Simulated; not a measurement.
Question: Name a neutral molecule of C, O, S and H with HOMO–LUMO gap (ωB97M-V/def2-TZVPP) between 11.10 and 11.40 eV and size of the dipole moment (PBE/def2-TZVPP) between 1.50 and 1.80 D (PBE0-D4/def2-TZVP geometry).

Answer: `CSC(O)O` (11.26 eV, 1.70 D); `CSC=O` (11.17 eV, 1.67 D); `C#CC(O)S` (11.27 eV, 1.78 D); `SC1COC1` (11.33 eV, 1.66 D); `CCSC=O` (11.11 eV, 1.64 D). Other molecules can fit too; these were computed, each in one conformer that needn't be the lowest.

Wall times of runs on species here: PBE0-D4/def2-TZVP vibrational analysis (4 runs), 93 s to 2.9 min each. They ran on 2 to 4 threads of Arm Neoverse V1 or Arm Neoverse V2. Shared hosts; development build.
